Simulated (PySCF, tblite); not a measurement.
# C₃H₆O₂: Lewis adducts, NMR shifts, part 4 of 4

tblite 0.8.0 and PySCF 2.14.0. Atoms count from 0.

## Step 23: NMR shifts (C₃H₇O₂−): GIAO PBE0/pcSseg-1

The job: settings as JSON, then the geometry in Å.

```
{"job": {"kind": "nmr", "xc": "PBE0", "basis": "pcSseg-1", "pop": false}, "charge": -1, "multiplicity": 1}
C     -1.283705     0.597590    -0.043767
C     -0.428342    -0.657683     0.121481
O      0.733933    -0.446320     0.842580
C      1.849362     0.185619    -0.005705
O      1.913202    -0.229674    -1.219781
H     -0.734836     1.357373    -0.621879
H     -1.541256     1.033673     0.936516
H     -2.221742     0.370255    -0.582589
H     -0.173235    -1.048843    -0.884912
H     -1.018230    -1.434268     0.650754
H      2.719129    -0.055924     0.675887
H      1.644123     1.299154     0.128533
```

Level: GIAO PBE0/pcSseg-1 NMR shielding, non-relativistic, gas phase.

Log:

```text
coarse grid: 9776 points
cycle   1  E = -268.3601570606  dE =  4.708e-01  |g| = 1.037e+00  |ddm| = 2.833e+00
cycle   2  E = -267.6625279264  dE =  6.976e-01  |g| = 2.050e+00  |ddm| = 5.872e+00
cycle   3  E = -268.5596782996  dE = -8.972e-01  |g| = 2.831e-01  |ddm| = 5.205e+00
cycle   4  E = -268.5713958917  dE = -1.172e-02  |g| = 1.773e-01  |ddm| = 4.244e-01
cycle   5  E = -268.5767092865  dE = -5.313e-03  |g| = 3.634e-02  |ddm| = 1.518e-01
cycle   6  E = -268.5769712592  dE = -2.620e-04  |g| = 1.127e-02  |ddm| = 3.423e-02
cycle   7  E = -268.5769991025  dE = -2.784e-05  |g| = 1.341e-03  |ddm| = 1.090e-02
cycle   8  E = -268.5769994947  dE = -3.922e-07  |g| = 4.763e-04  |ddm| = 2.444e-03
final grid: 93648 points
cycle   9  E = -268.6286156507  dE = -1.497e-05  |g| = 1.170e-02  |ddm| = 1.977e-02
cycle  10  E = -268.6285847900  dE =  3.086e-05  |g| = 1.764e-02  |ddm| = 1.916e-02
cycle  11  E = -268.6286403865  dE = -5.560e-05  |g| = 8.542e-04  |ddm| = 1.273e-02
cycle  12  E = -268.6286405484  dE = -1.619e-07  |g| = 1.438e-04  |ddm| = 1.087e-03
cycle  13  E = -268.6286405531  dE = -4.674e-09  |g| = 3.094e-05  |ddm| = 1.579e-04
cycle  14  E = -268.6286405532  dE = -1.181e-10  |g| = 2.140e-05  |ddm| = 5.277e-05
converged SCF energy = -268.6286405532

GIAO shielding tensors (ppm)
atom      isotropic    diamagn.    paramagn.     s11        s22        s33       span
  0 C      167.268     249.181     -81.912    145.870    172.533    183.401     37.531
  1 C      132.917     240.759    -107.843     94.372    138.470    165.908     71.536
  2 O      214.471     400.728    -186.257    131.244    201.298    310.872    179.628
  3 C       80.325     234.806    -154.481     31.515     77.735    131.726    100.211
  4 O      185.969     402.620    -216.652     29.337    199.112    329.457    300.121
  5 H       29.541      30.656      -1.115     25.034     29.320     34.268      9.235
  6 H       30.969      30.446       0.523     27.745     28.864     36.299      8.553
  7 H       31.480      30.291       1.189     27.796     29.327     37.317      9.521
  8 H       26.269      29.520      -3.251     22.643     26.995     29.170      6.527
  9 H       28.811      29.978      -1.167     22.503     29.401     34.528     12.025
 10 H       24.795      27.528      -2.734     19.617     24.366     30.401     10.784
 11 H       24.153      28.904      -4.752     19.006     23.984     29.468     10.462
```

It took 8.7 s on 1 thread of Intel Xeon Platinum 8259CL at 2.50GHz, shared host; peak memory 0.68 GiB.

No reference compound was run at this level, so shieldings alone are listed. Atoms listed in one row are averaged.

| atoms | environment | σ (ppm) |
| --- | --- | --- |
| C3 | sp3 CH2 bonded to 2 O | 80.3 |
| C1 | sp3 CH2 bonded to O | 132.9 |
| C0 | methyl carbon | 167.3 |
| H10, H11 | hydrogen on an sp3 CH2 bonded to 2 O | 24.47 |
| H8, H9 | hydrogen on an sp3 CH2 bonded to O | 27.54 |
| H5, H6, H7 | hydrogen on a methyl carbon | 30.66 |
| O4 | oxygen bonded to C | 186.0 |
| O2 | ether oxygen | 214.5 |

## Step 24: NMR shifts (C₃H₇O₃−): GIAO PBE0/pcSseg-1

The job: settings as JSON, then the geometry in Å.

```
{"job": {"kind": "nmr", "xc": "PBE0", "basis": "pcSseg-1", "pop": false}, "charge": -1, "multiplicity": 1}
C     -1.359398     0.740921     0.074444
C     -0.421674    -0.461341     0.098275
O      0.698478    -0.251674     0.894218
C      1.932466     0.105483     0.147839
O      2.143656    -0.554343    -0.925323
H     -0.825307     1.621423    -0.311743
H     -1.709555     0.983244     1.092057
H     -2.244387     0.546731    -0.559269
H     -0.092819    -0.719848    -0.927509
H     -0.969336    -1.342778     0.492304
H      2.679527     0.017557     0.980552
O      1.824914     1.546123    -0.109913
H      1.964548     1.546698    -1.064928
```

Level: GIAO PBE0/pcSseg-1 NMR shielding, non-relativistic, gas phase.

Log:

```text
coarse grid: 10856 points
cycle   1  E = -343.4832202385  dE =  7.097e-01  |g| = 1.160e+00  |ddm| = 3.006e+00
cycle   2  E = -343.1460023455  dE =  3.372e-01  |g| = 1.773e+00  |ddm| = 3.008e+00
cycle   3  E = -343.7271596490  dE = -5.812e-01  |g| = 2.290e-01  |ddm| = 2.193e+00
cycle   4  E = -343.7357123767  dE = -8.553e-03  |g| = 9.263e-02  |ddm| = 2.360e-01
cycle   5  E = -343.7371045786  dE = -1.392e-03  |g| = 1.862e-02  |ddm| = 6.425e-02
cycle   6  E = -343.7371707015  dE = -6.612e-05  |g| = 6.606e-03  |ddm| = 1.667e-02
cycle   7  E = -343.7371792434  dE = -8.542e-06  |g| = 1.520e-03  |ddm| = 5.298e-03
final grid: 104856 points
cycle   8  E = -343.8045633767  dE = -2.156e-05  |g| = 1.359e-02  |ddm| = 2.248e-02
cycle   9  E = -343.8045275831  dE =  3.579e-05  |g| = 1.976e-02  |ddm| = 1.997e-02
cycle  10  E = -343.8045951527  dE = -6.757e-05  |g| = 9.558e-04  |ddm| = 1.267e-02
cycle  11  E = -343.8045953194  dE = -1.667e-07  |g| = 2.788e-04  |ddm| = 9.328e-04
cycle  12  E = -343.8045953322  dE = -1.286e-08  |g| = 8.629e-05  |ddm| = 2.124e-04
cycle  13  E = -343.8045953337  dE = -1.432e-09  |g| = 2.303e-05  |ddm| = 8.680e-05
cycle  14  E = -343.8045953338  dE = -9.777e-11  |g| = 1.031e-05  |ddm| = 2.743e-05
converged SCF energy = -343.8045953338

GIAO shielding tensors (ppm)
atom      isotropic    diamagn.    paramagn.     s11        s22        s33       span
  0 C      160.869     248.922     -88.054    143.346    156.641    182.619     39.273
  1 C      135.743     242.704    -106.962     96.968    143.807    166.453     69.485
  2 O      194.427     401.249    -206.822    103.966    199.847    279.470    175.504
  3 C       68.186     233.707    -165.521     35.462     61.590    107.506     72.044
  4 O      175.500     402.700    -227.201    117.344    148.955    260.199    142.855
  5 H       29.642      30.878      -1.237     24.962     30.197     33.766      8.804
  6 H       30.414      30.446      -0.032     27.503     28.455     35.284      7.781
  7 H       31.168      30.572       0.597     27.554     28.675     37.275      9.721
  8 H       26.126      30.468      -4.342     22.116     27.700     28.562      6.447
  9 H       28.995      30.724      -1.729     22.666     29.004     35.315     12.649
 10 H       24.678      27.100      -2.422     20.701     22.837     30.496      9.795
 11 O      153.234     394.740    -241.506      0.767    144.518    314.418    313.652
 12 H       31.595      33.775      -2.180     27.263     30.236     37.286     10.023
```

Run time: 12 s. Hardware: 1 thread of Intel Xeon Platinum 8259CL at 2.50GHz, shared host; peak memory 0.71 GiB.

No reference compound was run at this level, so shieldings alone are listed. Atoms listed in one row are averaged.

| atoms | environment | σ (ppm) |
| --- | --- | --- |
| C3 | carbon bonded to 3 O, H | 68.2 |
| C1 | carbon bonded to C, O, 2 H | 135.7 |
| C0 | carbon bonded to C, 3 H | 160.9 |
| H10 | hydrogen on a carbon bonded to 3 O | 24.68 |
| H8 | hydrogen on a carbon bonded to C, O | 26.13 |
| H9 | hydrogen on a carbon bonded to C, O | 29.00 |
| H5, H6, H7 | hydrogen on a carbon bonded to C | 30.41 |
| H12 | hydrogen on an oxygen bonded to C | 31.60 |
| O11 | oxygen bonded to C, H | 153.2 |
| O4 | oxygen bonded to C | 175.5 |
| O2 | oxygen bonded to 2 C | 194.4 |

## Step 25: Spectra of the species

The job: settings as JSON, then the geometry in Å.

```
{"job": {"kind": "la", "atoms": [3], "partners": ["H-", "OH-"], "geom": {"xc": "PBE0", "basis": "ma-def2-SVP", "d3": "d3bj", "grid": 1}, "hess": 1, "level": {"xc": "wB97X", "basis": "ma-def2-TZVP", "d3": "d3bj", "solvents": ["dichloromethane"]}, "spectra": true}, "charge": 0, "multiplicity": 1}
C     -1.218401     0.628687    -0.057621
C     -0.445473    -0.654922     0.140714
O      0.819177    -0.420667     0.774737
C      1.834388    -0.060562    -0.001748
O      1.796653     0.081006    -1.192772
H     -0.697862     1.301545    -0.753508
H     -1.366591     1.150397     0.899228
H     -2.208661     0.402508    -0.480926
H     -0.271594    -1.165908    -0.818215
H     -0.972061    -1.339752     0.818882
H      2.740467     0.087784     0.620812
```

Log:

```text
nmr CCOC=O +0: GIAO PBE0/pcSseg-1 NMR shielding, non-relativistic, gas phase
nmr CCOC[O-] -1: GIAO PBE0/pcSseg-1 NMR shielding, non-relativistic, gas phase
nmr CCO[C@@H]([O-])O -1: GIAO PBE0/pcSseg-1 NMR shielding, non-relativistic, gas phase
```

Run time: 29 s. Hardware: 1 thread of Intel Xeon Platinum 8259CL at 2.50GHz, shared host; peak memory 0.71 GiB.

This step only lists the spectra that were run on the species above.

## Step 26: Results

What follows sums up all 4 parts.

| quantity | value |
| --- | --- |
| strongest single infrared mode (GFN2-xTB) | 1790 cm⁻¹, 486 km/mol |
| zero-point energy (GFN2-xTB) | 55.1 kcal/mol |
| point group | C1 |
| rotational constants (main isotopes) | 10.21, 3.79, 3.20 GHz |
| binding enthalpy (−ΔH), H- (wB97X-D3(BJ)/ma-def2-TZVP) | 128.9 kJ/mol |
| binding enthalpy (−ΔH), OH- (wB97X-D3(BJ)/ma-def2-TZVP) | 128.4 kJ/mol |
| shieldings of C, H, O (PBE0/pcSseg-1, a mean where the table joins atoms) | C3 19.4, C1 123.8, C0 168.7, H10 23.4, H8 27.1, H5 30.0, O4 -111.8, O2 109.9 ppm |

What this shows: No mode is imaginary among the 27: a minimum at this level. The strongest single mode, at 1790 cm⁻¹, moves mainly C3 and O4. GFN2-xTB is a fitted tight-binding method: band positions and strengths are rough. Its intensities can rank the bands wrongly. Relaxing lowered the energy by 0.021 eV in 3 steps; the close pair that moved most is C0–H7, from 1.086 to 1.100 Å (PBE0/ma-def2-SVP). At wB97X-D3(BJ)/ma-def2-TZVP the binding enthalpy (−ΔH) runs from 128.4 kJ/mol (OH-) to 128.9 kJ/mol (H-). At PBE0/pcSseg-1: The largest span, 705 ppm, is at O4, where the paramagnetic term is -514 ppm.
